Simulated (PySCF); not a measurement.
# Atomic charges against the basis set

Species: C₄H₉Cl.
Z-matrix (Å and degrees, PBE0-D3(BJ)/def2-SVP geometry), rows numbered from 1:
```
C 
C   1  1.5180
C   2  1.5193  1  114.72
C   3  1.5131  2  113.46  1  -176.41
Cl  3  1.8111  2  109.93  1    61.52
H   1  1.0999  2  111.08  3   178.91
H   1  1.1018  2  111.28  3    58.93
H   1  1.0996  2  110.75  3   -60.87
H   2  1.1047  1  109.91  3  -120.28
H   2  1.1035  1  110.43  3   122.79
H   3  1.1015  2  109.71  1   -52.71
H   4  1.1017  3  109.88  2    59.82
H   4  1.1004  3  110.63  2   -59.80
H   4  1.0987  3  111.16  2   179.86
```

PBE0 throughout (PySCF), one geometry, spherical d and f functions. Isolated species at its PBE0-D3(BJ)/def2-SVP geometry (one conformer only). Atoms taken as equivalent share a column and are averaged. The first 7 of 10 kinds of atom are listed.

Mulliken charges (e):

```csv
basis,functions,C1,C2,C3,C4,Cl5,H6/H7/H8,H9
pcSseg-0,67,-0.628,-0.452,-0.591,-0.546,-0.021,+0.236,+0.247
cc-pVDZ,119,-0.072,-0.055,-0.214,-0.007,-0.131,+0.049,+0.043
pcSseg-1,137,-0.265,-0.230,-0.316,-0.201,-0.146,+0.121,+0.126
aug-cc-pVDZ,200,+0.449,+0.725,-0.371,+0.728,-0.169,-0.117,-0.241
IGLO-III,274,-0.359,-0.215,-0.128,-0.374,-0.041,+0.116,+0.104
cc-pVTZ,280,-0.298,-0.151,-0.024,-0.273,-0.188,+0.102,+0.092
pcSseg-2,313,-0.047,-0.066,+0.018,-0.053,-0.199,+0.032,+0.024
```

IAO charges (e):

```tsv
basis	functions	C1	C2	C3	C4	Cl5	H6/H7/H8	H9
pcSseg-0	67	-0.425	-0.263	-0.101	-0.422	-0.137	+0.146	+0.144
cc-pVDZ	119	-0.413	-0.246	-0.059	-0.414	-0.148	+0.140	+0.135
pcSseg-1	137	-0.412	-0.247	-0.065	-0.412	-0.148	+0.141	+0.135
aug-cc-pVDZ	200	-0.424	-0.252	-0.059	-0.424	-0.153	+0.144	+0.138
IGLO-III	274	-0.427	-0.254	-0.067	-0.427	-0.143	+0.145	+0.138
cc-pVTZ	280	-0.427	-0.254	-0.063	-0.427	-0.148	+0.145	+0.139
pcSseg-2	313	-0.426	-0.253	-0.065	-0.426	-0.147	+0.145	+0.139
```

Which scheme is steadiest as the basis changes?

Largest range over the bases for any column: IAO 0.04 e, Mulliken 1.27 e. IAO charges move least and Mulliken charges most, counted in e.

How much do the charges still move between the two largest bases, cc-pVTZ and pcSseg-2?

At most, over all atoms: Mulliken 0.252 e, IAO 0.002 e.

What do the same runs give for the total energy, the frontier levels and the dipole moment?

```tsv
basis	energy (Eh)	HOMO (eV)	LUMO (eV)	μ (D)
pcSseg-0	-616.8277	-8.20	1.28	2.42
cc-pVDZ	-617.7195	-8.13	1.22	2.11
pcSseg-1	-617.6672	-8.27	0.99	2.22
aug-cc-pVDZ	-617.7313	-8.26	-0.09	2.21
IGLO-III	-617.7796	-8.19	0.74	1.99
cc-pVTZ	-617.7823	-8.23	0.93	2.14
pcSseg-2	-617.7885	-8.27	0.55	2.19
```

The dipole is fixed by the density alone, so its range of 0.43 D shows that the density itself changes with the basis, not only its division among atoms.

Wall-clock times with 14 atoms in the input: PBE0/pcSseg-0 NMR shielding, 5.6 s; PBE0/pcSseg-1 NMR shielding, 11 s; PBE0/cc-pVDZ NMR shielding, 11 s; PBE0/aug-cc-pVDZ NMR shielding, 24 s; PBE0/IGLO-III NMR shielding, 38 s; PBE0/cc-pVTZ NMR shielding, 39 s; PBE0/pcSseg-2 NMR shielding, 50 s. They ran on one thread (processor not recorded). Each time covers all that its run computed.
